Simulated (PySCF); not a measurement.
The PySCF input:
```python
from pyscf import gto, scf, dft

mol = gto.Mole()
mol.atom = '''
    Cl    0.000000    0.000000    0.000000
'''
mol.basis = 'pcseg-1'
mol.charge = 0
mol.spin = 1
mol.verbose = 4
mol.build()

mf = dft.ROKS(mol)
mf.xc = 'm062x'
mf.kernel()
```

### Question
What does this run give for the dipole moment, total energy, <S^2>?

### Answer

```json
{
  "dipole_moment": "0.00 D",
  "total_energy": "-460.1045 Eh",
  "<S^2>": "0.750"
}
```

These values belong to the state on which the SCF converged, which isn't shown to be the lowest.
